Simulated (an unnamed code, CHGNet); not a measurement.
Polycrystal shear modulus (GPa) of 25 elemental solids other than molecular ones, computed with the machine-learned potential CHGNet-r²SCAN (trained on r²SCAN data) and with PBE in the unnamed code (PAW). The set holds measured phases with no doubt noted on the run or the magnetic state but for the caveats below. 6 more of the class have both values but aren't in it, for one of these reasons: built or high-temperature cells, doubts on the run or the magnetic state, unlike cells, values of zero, layered or molecular crystals. Solids without a value at one level (not run, failed, or a magnetic order lost), or held back for tests, aren't counted.

All rows, in order of the shift (worked out from unrounded values):

```json
[
 {"solid": "bcc K", "CHGNet-r²SCAN": "1.93", "PBE": "1.18", "shift (%)": "-39"},
 {"solid": "fcc Sr", "CHGNet-r²SCAN": "6.44", "PBE": "5.71", "shift (%)": "-11.3"},
 {"solid": "bcc Na", "CHGNet-r²SCAN": "2.97", "PBE": "2.90", "shift (%)": "-2.3"},
 {"solid": "hcp Tl", "CHGNet-r²SCAN": "3.32", "PBE": "4.74", "shift (%)": "+43"},
 {"solid": "fcc Cu", "CHGNet-r²SCAN": "35.8", "PBE": "52.4", "shift (%)": "+46"},
 {"solid": "fcc Ag", "CHGNet-r²SCAN": "18.5", "PBE": "27.9", "shift (%)": "+51"},
 {"solid": "fcc Al", "CHGNet-r²SCAN": "15.9", "PBE": "24.3", "shift (%)": "+53"},
 {"solid": "fcc Ni", "CHGNet-r²SCAN": "46.5", "PBE": "98.6", "shift (%)": "+112"},
 {"solid": "bcc Li", "CHGNet-r²SCAN": "2.35", "PBE": "5.05", "shift (%)": "+115"},
 {"solid": "fcc Ca", "CHGNet-r²SCAN": "3.88", "PBE": "8.54", "shift (%)": "+120"},
 {"solid": "diamond", "CHGNet-r²SCAN": "230", "PBE": "518", "shift (%)": "+125"},
 {"solid": "white tin (β-Sn)", "CHGNet-r²SCAN": "4.26", "PBE": "9.64", "shift (%)": "+126"},
 {"solid": "hcp Mg", "CHGNet-r²SCAN": "8.38", "PBE": "20.1", "shift (%)": "+140"},
 {"solid": "hcp Co", "CHGNet-r²SCAN": "35.2", "PBE": "104", "shift (%)": "+194"},
 {"solid": "α-phase Ga", "CHGNet-r²SCAN": "8.91", "PBE": "30.1", "shift (%)": "+238"},
 {"solid": "hcp Sc", "CHGNet-r²SCAN": "9.20", "PBE": "32.1", "shift (%)": "+249"},
 {"solid": "hcp Ti", "CHGNet-r²SCAN": "13.5", "PBE": "47.4", "shift (%)": "+251"},
 {"solid": "diamond-structure Si", "CHGNet-r²SCAN": "17.7", "PBE": "62.3", "shift (%)": "+251"},
 {"solid": "hcp Zr", "CHGNet-r²SCAN": "9.01", "PBE": "34.4", "shift (%)": "+283"},
 {"solid": "hcp Be", "CHGNet-r²SCAN": "39.6", "PBE": "162", "shift (%)": "+310"},
 {"solid": "hcp Os", "CHGNet-r²SCAN": "61.8", "PBE": "263", "shift (%)": "+325"},
 {"solid": "fcc Ir", "CHGNet-r²SCAN": "47.3", "PBE": "221", "shift (%)": "+367"},
 {"solid": "hcp Cd", "CHGNet-r²SCAN": "2.36", "PBE": "13.6", "shift (%)": "+477"},
 {"solid": "fcc Pb", "CHGNet-r²SCAN": "1.77", "PBE": "10.9", "shift (%)": "+513"},
 {"solid": "hcp Y", "CHGNet-r²SCAN": "3.17", "PBE": "26.5", "shift (%)": "+734"}
]
```

The shift from CHGNet-r²SCAN to PBE has a median of +140 %, and eight in ten lie between +15.8 % and +433 %; PBE is the larger in 22 of 25. Each level is at its own cell, so the shift holds the change of volume too.

The unnamed code's runs of these crystals have no spin polarisation, but for hcp Co, fcc Ni.

Density-functional runs with spin start from parallel moments for hcp Co, parallel moments for fcc Ni.

Spin–orbit coupling is left out, also for the solids with elements from indium on (hcp Os, white tin (β-Sn), hcp Tl, fcc Ir, fcc Pb); its size isn't shown.

Each level is taken at its own relaxed cell. The unnamed code's density-functional and Hartree–Fock values are scalar-relativistic unless marked +SOC, with PAW data made under PBE.

The unnamed code is an electronic-structure program.
